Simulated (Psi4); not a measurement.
Pair of molecules, SMILES F with SMILES F (the first has 2 atoms); geometry from B3LYP-D3(BJ)/def2-TZVP.
(charge 0, multiplicity 1):
```xyz
4

F     -0.0844     0.7166    -0.1492
H     -0.0478     0.5509     0.7670
F      0.3556    -0.0659     2.4152
H      1.0305    -0.7027     2.4125
```

Method: SAPT0/jun-cc-pV(D+d)Z (Psi4).

**Question.** Give the four SAPT terms and the total, and say what mostly holds the pair together.

**Answer.** electrostatics -7.49, exchange 5.83, induction -2.10, dispersion -0.87, total -4.64 kcal/mol; the largest attraction is electrostatics.
